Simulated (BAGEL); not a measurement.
# CH6BS− (SMILES [BH3-]SC) at HF/cc-pVDZ (density fitting with qzvpp-jkfit)

What is the vertical ionisation energy of CH6BS− at HF/cc-pVDZ (density fitting with qzvpp-jkfit)? 

Program for the calculation: BAGEL 1.2.2.

2 further runs of the same task are left out: 2 set aside as unsound or not needed.

**1. Starting point**

The species is CH6BS− (9 atoms), meant as a singlet with charge -1. SMILES: `[BH3-]SC`. The coordinates come from a GFN2-xTB relaxation.

Bond lengths: B1–S2 1.952 Å, S2–C3 1.818 Å, B1–H4 1.211 Å, B1–H5 1.203 Å, B1–H6 1.212 Å, C3–H7 1.089 Å, C3–H8 1.090 Å, C3–H9 1.088 Å. Some angles: B1–S2–C3 97.7°, S2–B1–H4 106.9°, S2–B1–H5 106.8°, S2–B1–H6 107.0°, S2–C3–H7 109.2°, S2–C3–H8 109.3°, S2–C3–H9 109.0°, H4–B1–H5 112.0°, H4–B1–H6 111.7°, H5–B1–H6 112.0°.

**2. The energy at HF/cc-pVDZ (density fitting with qzvpp-jkfit)**

File input.json:

```json
{ "bagel" : [

{
  "title" : "molecule",
  "basis" : "cc-pvdz.json",
  "df_basis" : "qzvpp-jkfit",
  "angstrom" : true,
  "geometry" : [
    { "atom" : "B", "xyz" : [   -0.618650,    0.654210,   -1.106450 ] },
    { "atom" : "S", "xyz" : [    1.109260,    0.563060,   -0.203960 ] },
    { "atom" : "C", "xyz" : [    0.645970,   -0.629560,    1.087830 ] },
    { "atom" : "H", "xyz" : [   -0.878720,   -0.466720,   -1.485030 ] },
    { "atom" : "H", "xyz" : [   -0.491280,    1.422310,   -2.023830 ] },
    { "atom" : "H", "xyz" : [   -1.423490,    1.049130,   -0.291080 ] },
    { "atom" : "H", "xyz" : [   -0.177570,   -0.222320,    1.673300 ] },
    { "atom" : "H", "xyz" : [    0.327520,   -1.560850,    0.620290 ] },
    { "atom" : "H", "xyz" : [    1.506950,   -0.809250,    1.728930 ] }
  ]
},
{
  "title" : "hf",
  "charge" : -1
},
{
  "title" : "print",
  "file" : "orbitals.molden",
  "orbitals" : true
}

]}
```

The basis set cc-pVDZ is read from a file made from the Basis Set Exchange's data (not shown).

On the command line:

```
BAGEL_NUM_THREADS=1 BAGEL input.json > input.out
```

The program printed:

```text
* using 1 threads per process

  ===============================================================
  ===============================================================

  *** Geometry ***

  { "atom" : "B", "xyz" : [     -1.169079,      1.236278,     -2.090887 ] },
  { "atom" : "S", "xyz" : [      2.096198,      1.064029,     -0.385429 ] },
  { "atom" : "C", "xyz" : [      1.220706,     -1.189696,      2.055701 ] },
  { "atom" : "H", "xyz" : [     -1.660540,     -0.881973,     -2.806300 ] },
  { "atom" : "H", "xyz" : [     -0.928385,      2.687776,     -3.824484 ] },
  { "atom" : "H", "xyz" : [     -2.690006,      1.982568,     -0.550061 ] },
  { "atom" : "H", "xyz" : [     -0.335559,     -0.420124,      3.162079 ] },
  { "atom" : "H", "xyz" : [      0.618923,     -2.949579,      1.172178 ] },
  { "atom" : "H", "xyz" : [      2.847723,     -1.529261,      3.267204 ] },

  Number of auxiliary basis functions:      386

  Since a DF basis is specified, we compute 2- and 3-index integrals:
    o Being stored without compression. Storage requirement is 0.018 GB

  Number of basis functions:       76
  Number of electrons      :       33

    * METHOD: MOLECULE                             0.37

  *** RHF ***

  === Nuclear Repulsion ===
    99.4017758891

      * DIIS with orbital gradients will be used.

  === RHF iteration (cc-pvdz.json) ===
      0       -463.45054472          0.01601061           0.05
      1       -463.56807848          0.00608652           0.04
      2       -463.58460296          0.00152851           0.06
      3       -463.58585065          0.00028951           0.06
      4       -463.58590064          0.00008645           0.06
      5       -463.58590537          0.00002262           0.06
      6       -463.58590599          0.00000793           0.06
      7       -463.58590606          0.00000186           0.07
      8       -463.58590607          0.00000064           0.05
      9       -463.58590607          0.00000016           0.05
     10       -463.58590607          0.00000005           0.05
     11       -463.58590607          0.00000001           0.05
     12       -463.58590607          0.00000000           0.05
    * SCF iteration converged.

    * Permanent dipole moment:
           (   -0.923702,     0.771854,    -1.393530) a.u.

    * METHOD: HF                                   0.93

    * METHOD: PRINT                                0.01

  ===============================================================
```

Run time: 1.8 s. Hardware: 1 thread of Intel Xeon at 2.50GHz (Skylake/Cascade Lake), shared host.

**3. Doublet neutral CH6BS, same level**

File input.json:

```json
{ "bagel": [

{
  "title": "molecule",
  "basis": "cc-pvdz.json",
  "df_basis": "qzvpp-jkfit",
  "angstrom": "true",
  "geometry": [
    { "atom": "B", "xyz": [      -0.618650,       0.654210,      -1.106450 ] },
    { "atom": "S", "xyz": [       1.109260,       0.563060,      -0.203960 ] },
    { "atom": "C", "xyz": [       0.645970,      -0.629560,       1.087830 ] },
    { "atom": "H", "xyz": [      -0.878720,      -0.466720,      -1.485030 ] },
    { "atom": "H", "xyz": [      -0.491280,       1.422310,      -2.023830 ] },
    { "atom": "H", "xyz": [      -1.423490,       1.049130,      -0.291080 ] },
    { "atom": "H", "xyz": [      -0.177570,      -0.222320,       1.673300 ] },
    { "atom": "H", "xyz": [       0.327520,      -1.560850,       0.620290 ] },
    { "atom": "H", "xyz": [       1.506950,      -0.809250,       1.728930 ] }
  ]
},

{
  "title": "uhf",
  "nopen": 1
},

{
  "title": "print",
  "file": "orbitals.molden",
  "orbitals": "true"
}

]}
```

The basis set cc-pVDZ is read from a file made from the Basis Set Exchange's data (not shown).

On the command line:

```
BAGEL_NUM_THREADS=1 BAGEL input.json > input.out
```

The program printed:

```text
* using 1 threads per process

  ===============================================================
  ===============================================================

  *** Geometry ***

  { "atom" : "B", "xyz" : [     -1.169079,      1.236278,     -2.090887 ] },
  { "atom" : "S", "xyz" : [      2.096198,      1.064029,     -0.385429 ] },
  { "atom" : "C", "xyz" : [      1.220706,     -1.189696,      2.055701 ] },
  { "atom" : "H", "xyz" : [     -1.660540,     -0.881973,     -2.806300 ] },
  { "atom" : "H", "xyz" : [     -0.928385,      2.687776,     -3.824484 ] },
  { "atom" : "H", "xyz" : [     -2.690006,      1.982568,     -0.550061 ] },
  { "atom" : "H", "xyz" : [     -0.335559,     -0.420124,      3.162079 ] },
  { "atom" : "H", "xyz" : [      0.618923,     -2.949579,      1.172178 ] },
  { "atom" : "H", "xyz" : [      2.847723,     -1.529261,      3.267204 ] },

  Number of auxiliary basis functions:      386

  Since a DF basis is specified, we compute 2- and 3-index integrals:
    o Being stored without compression. Storage requirement is 0.018 GB

  Number of basis functions:       76
  Number of electrons      :       33

    * METHOD: MOLECULE                             0.37

  *** Open-shell HF ***

  === Nuclear Repulsion ===
    99.4017758891

      * DIIS with orbital gradients will be used.

  === UHF iteration (cc-pvdz.json) ===
      0       -463.37736854          0.02975883           0.12
      1       -463.49755224          0.01143090           0.13
      2       -463.51727112          0.00513220           0.13
      3       -463.52141163          0.00149145           0.11
      4       -463.52250345          0.00050040           0.13
      5       -463.52264508          0.00025793           0.12
      6       -463.52271273          0.00004699           0.11
      7       -463.52271731          0.00001715           0.11
      8       -463.52271867          0.00000548           0.11
      9       -463.52271892          0.00000163           0.12
     10       -463.52271899          0.00000069           0.12
     11       -463.52271901          0.00000034           0.12
     12       -463.52271902          0.00000016           0.12
     13       -463.52271902          0.00000007           0.11
     14       -463.52271902          0.00000003           0.11
     15       -463.52271902          0.00000002           0.11
     16       -463.52271902          0.00000001           0.11
    * SCF iteration converged.

    * S^2 (UHF) is 0.7626

    * Permanent dipole moment:
           (   -1.040857,     0.613741,    -1.247513) a.u.

    * METHOD: UHF                                  2.23

    * METHOD: PRINT                                0.01

  ===============================================================
```

Wall time 3.3 s (1 thread of Intel Xeon at 2.50GHz (Skylake/Cascade Lake), shared host).

**4. What came out**

At HF/cc-pVDZ (density fitting with qzvpp-jkfit):

| quantity | value |
| --- | --- |
| singlet CH6BS−: total energy | -463.58591 Eh |
| singlet CH6BS−: HOMO energy | -3.07 eV |
| singlet CH6BS−: LUMO energy | 9.46 eV |
| singlet CH6BS−: HOMO–LUMO gap (to an unbound level, set by the basis) | 12.52 eV |
| doublet neutral CH6BS: total energy | -463.52272 Eh |
| doublet neutral CH6BS: dipole moment | 4.41 D |
| doublet neutral CH6BS: ⟨S²⟩ | 0.763 |
| vertical detachment energy (to the doublet neutral) | 1.719 eV |

**Reading.** Removing an electron at fixed nuclei costs 1.72 eV (40 kcal/mol). −ε(HOMO) before ionisation, 3.07 eV, is 1.35 eV above this ionisation energy.
